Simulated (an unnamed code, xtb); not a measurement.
## Ranking isomers of C3H10NO+

7 gas-phase structures of C3H10NO+, from a drawn sample of its isomers (lower ones may exist). Each was relaxed with GFN2-xTB; where two conformers were screened, the lower at r2SCAN-D4/def2-SVP//GFN2-xTB is listed:

A. `CC(C)[NH2+]O`, a singlet
B. `CCOC[NH3+]`, a singlet
C. `C[NH2+]COC`, a singlet
D. `CO[C@H](C)[NH3+]`, a singlet
E. `CO[NH+](C)C`, a singlet
F. `CC[N@H+](C)O`, a singlet
G. `C[N+](C)(C)O`, a singlet

Question: Make a reasoned guess at their ranking by r2SCAN-D4/def2-SVP//GFN2-xTB single-point energy.

Answer: Calculated order at r2SCAN-D4/def2-SVP//GFN2-xTB: D (0.0), B (16.8), C (33.5), A (138.0), F (141.5), G (148.4), E (173.5) kJ/mol. Less than 1 kcal/mol parts A and F, so the order within that pair means little.

Energies above the lowest of each column, in kJ/mol; the last columns are at r2SCAN-D4/def2-SVP geometries and were run for some of them only (a dash: not run or not comparable):

```json
{"structure": "D", "GFN2-xTB": "0.0", "HF/STO-3G": "0.0", "r2SCAN-D4/def2-SVP//GFN2-xTB": "0.0", "r2SCAN-D4/def2-SVP": "0.0", "CCSD(T)/def2-SVP + ΔMP2/def2-TZVPP": "0.0"}
{"structure": "B", "GFN2-xTB": "20.8", "HF/STO-3G": "17.7", "r2SCAN-D4/def2-SVP//GFN2-xTB": "16.8", "r2SCAN-D4/def2-SVP": "16.2", "CCSD(T)/def2-SVP + ΔMP2/def2-TZVPP": "16.3"}
{"structure": "C", "GFN2-xTB": "10.4", "HF/STO-3G": "7.5", "r2SCAN-D4/def2-SVP//GFN2-xTB": "33.5", "r2SCAN-D4/def2-SVP": "31.0", "CCSD(T)/def2-SVP + ΔMP2/def2-TZVPP": "–"}
{"structure": "A", "GFN2-xTB": "123.4", "HF/STO-3G": "119.1", "r2SCAN-D4/def2-SVP//GFN2-xTB": "138.0", "r2SCAN-D4/def2-SVP": "–", "CCSD(T)/def2-SVP + ΔMP2/def2-TZVPP": "–"}
{"structure": "F", "GFN2-xTB": "94.8", "HF/STO-3G": "113.1", "r2SCAN-D4/def2-SVP//GFN2-xTB": "141.5", "r2SCAN-D4/def2-SVP": "–", "CCSD(T)/def2-SVP + ΔMP2/def2-TZVPP": "–"}
{"structure": "G", "GFN2-xTB": "62.2", "HF/STO-3G": "116.9", "r2SCAN-D4/def2-SVP//GFN2-xTB": "148.4", "r2SCAN-D4/def2-SVP": "–", "CCSD(T)/def2-SVP + ΔMP2/def2-TZVPP": "–"}
{"structure": "E", "GFN2-xTB": "107.6", "HF/STO-3G": "102.0", "r2SCAN-D4/def2-SVP//GFN2-xTB": "173.5", "r2SCAN-D4/def2-SVP": "–", "CCSD(T)/def2-SVP + ΔMP2/def2-TZVPP": "–"}
```

Every level run on D puts it lowest or level with the lowest. Flexible structures stand in one conformer each, not always the lowest. Frequencies (r2SCAN-D4/def2-SVP) were run for B, D alone. ΔMP2 is the change of the MP2 energy from the smaller to the larger basis.

Over these structures GFN2-xTB departs from r2SCAN-D4/def2-SVP//GFN2-xTB by 28.3 kJ/mol on average once a common shift is removed. The r2SCAN-D4/def2-SVP//GFN2-xTB energy: about 6 s on a shared host (unnamed code, xtb 6.7.1).

Hardware for the timed runs behind this: 2 threads of AMD EPYC (Zen 3). The machines were shared, and the unnamed code was a development build.
